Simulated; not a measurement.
OS, SMILES `O=S` (charge 0, multiplicity 1).

Cartesian coordinates (Å):
```xyz
2

O      0.7454     0.0000     0.0000
S     -0.7454     0.0000     0.0000
```
Charge 0, multiplicity 1.

Frozen-core energies in 6-31g from the program at a geometry from B3LYP-D3(BJ)/def2-TZVP; the HF reference has <S^2> = 0.00 and the T1 diagnostic is 0.013. This singlet is an excited state of SO, whose ground state is a triplet. Despite the small T1 it is not a single-reference state: in full CI the two π* natural orbitals hold 1.05 and 1.04 electrons, whereas the closed-shell HF reference puts both electrons in one of them.

| level | energy (Ha) | error against full CI (mHa) |
|---|---|---|
| HF | -472.17004 | 212.57 |
| MP2 | -472.36981 | 12.80 |
| CCSD | -472.36853 | 14.08 |
| CCSD(T) | -472.37501 | 7.60 |
| full CI | -472.38260 | 0.00 |
